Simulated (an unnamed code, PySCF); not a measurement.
**C3H7 (SMILES C[CH]C, multiplicity 2): values from several kinds of calculation**

**Molecular properties.** Dipole moment: 0.22 D (M06-2X/def2-TZVPD, PySCF) [1]. Dipole moment: 0.23 D (PBE/def2-TZVPD, PySCF) [2]. Dipole moment: 0.21 D (PBE0/def2-TZVPD, PySCF) [2]. Mean static polarisability: 39.9 bohr³ (M06-2X/def2-TZVPD, PySCF) [1]. Mean static polarisability: 42.8 bohr³ (PBE/def2-TZVPD, PySCF) [2]. Mean static polarisability: 40.6 bohr³ (PBE0/def2-TZVPD, PySCF) [2]. Atomisation energy: 902.3 kcal/mol (CCSD(T)/CBS(cc-pVTZ,cc-pVQZ) + [CCSDT(Q) - CCSD(T)]/cc-pVDZ + core + X2C, the unnamed code) [3].

[1] gas phase, geometry r2SCAN-D4/def2-TZVP. [2] gas phase, geometry PBE0-D3(BJ)/def2-TZVP. [3] electronic, to ground-state atoms. No spin-orbit coupling.

Each value carries the errors of the level beside it; levels differ from row to row.
